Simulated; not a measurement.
Program: an electronic-structure code.

input.yaml

```yaml
crystal:
  periodic: [false, false, false]
  atoms:
    - { symbol: C, position_ang: [-0.31497, 0.82433, -0.179992] }
    - { symbol: C, position_ang: [-0.064981, -0.625291, 0.133022] }
    - { symbol: S, position_ang: [1.239479, -1.042207, 1.317148] }
    - { symbol: S, position_ang: [1.263356, -1.483946, -0.74778] }
    - { symbol: H, position_ang: [0.635038, 1.366729, -0.284988] }
    - { symbol: H, position_ang: [-0.887494, 0.917844, -1.117244] }
    - { symbol: H, position_ang: [-0.907728, 1.290334, 0.62403] }
    - { symbol: H, position_ang: [-0.962711, -1.247802, 0.255804] }
magnetization:
  spin_polarized: true
basis:
  gaussian: { orbitals: def2-SVP }
hamiltonian:
  xc: r2scan
neb:
  order_check: false
  images: 5
  f_tol: 0.03
  max_iterations: 8
  max_displacement: 0.5
  optimiser: lbfgs
  final_atoms:
    - { symbol: C, position: [-0.28554401, 0.71749701, -0.34692955] }
    - { symbol: C, position: [0.38635442, -0.62671702, -0.29188808] }
    - { symbol: S, position: [0.42698565, -1.42156567, 1.27715487] }
    - { symbol: S, position: [1.06999681, -1.37019415, -1.57789377] }
    - { symbol: H, position: [0.23205321, 1.43314999, 0.31460405] }
    - { symbol: H, position: [-0.27050957, 1.10008716, -1.37508224] }
    - { symbol: H, position: [-1.32985966, 0.64517027, 0.00136301] }
    - { symbol: H, position: [-0.22948784, -0.47743658, 1.99867171] }
  initial_path: idpp
```

Run as:

```bash
$ dft run input.yaml --threads 2 --pin off --max-ram 3072MiB --backend cpu --events-out ev --progress --plain --runs-dir out
```

**Question.** What happens when this is run?

**Answer.** The input was rejected before any iteration.

```
Error: 8 input errors — fix all and re-run
  1. invalid value for `neb.final_atoms`: atom 0 takes position alone, and under basis.gaussian position_ang alone
  2. invalid value for `neb.final_atoms`: atom 1 takes position alone, and under basis.gaussian position_ang alone
  3. invalid value for `neb.final_atoms`: atom 2 takes position alone, and under basis.gaussian position_ang alone
  4. invalid value for `neb.final_atoms`: atom 3 takes position alone, and under basis.gaussian position_ang alone
  5. invalid value for `neb.final_atoms`: atom 4 takes position alone, and under basis.gaussian position_ang alone
  6. invalid value for `neb.final_atoms`: atom 5 takes position alone, and under basis.gaussian position_ang alone
  7. invalid value for `neb.final_atoms`: atom 6 takes position alone, and under basis.gaussian position_ang alone
  8. invalid value for `neb.final_atoms`: atom 7 takes position alone, and under basis.gaussian position_ang alone
```

Time and hardware: the r2SCAN/def2-SVP path search behind this (8 atoms in its input) lasted 0.03 s of wall time on 2 threads of Arm Neoverse V1. The host was shared, and the program was a development build.
